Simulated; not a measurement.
Program: an electronic-structure code.

Input file:

```yaml
crystal:
  periodic: [false, false, false]
  atoms:
    - { symbol: Al, position_ang: [-0.068654, -0.198312, -0.137618] }
    - { symbol: H, position_ang: [0.310535, -0.097016, 1.378179] }
    - { symbol: O, position_ang: [1.415291, -0.289973, -1.028809] }
    - { symbol: H, position_ang: [2.36491, -0.332227, -0.673493] }
    - { symbol: C, position_ang: [-1.828852, 0.188901, -1.006282] }
    - { symbol: H, position_ang: [-1.994831, 0.197167, -2.039072] }
    - { symbol: H, position_ang: [-2.448967, -0.524004, -0.407002] }
    - { symbol: H, position_ang: [-2.255143, 1.023177, -0.468892] }
basis:
  gaussian: { orbitals: def2-SVP }
hamiltonian:
  xc: b3lyp
  dispersion: d4
md:
  timestep: 0.5
  n_steps: 25
  ensemble: nve
  temperature: 300.0
  initial_velocities: maxwell_boltzmann
  seed: 337347
  friction: 0.01
```

Run as:

```bash
$ dft run input.yaml --threads 1 --pin off --max-ram 2048MiB --backend cpu --events-out ev --progress --plain --runs-dir out
```

Question: What happens when this is run?

Answer: The input was rejected before any iteration.

```
Error: invalid value for `md.friction`: only applies to ensemble: nvt_langevin or npt_langevin — drop it or switch ensemble
```

Timing: the B3LYP-D4/def2-SVP dynamics run behind this (8 atoms in its input) lasted 0.02 s of wall time on one thread of Arm Neoverse V2. The host was shared with other jobs. The program was a development build.
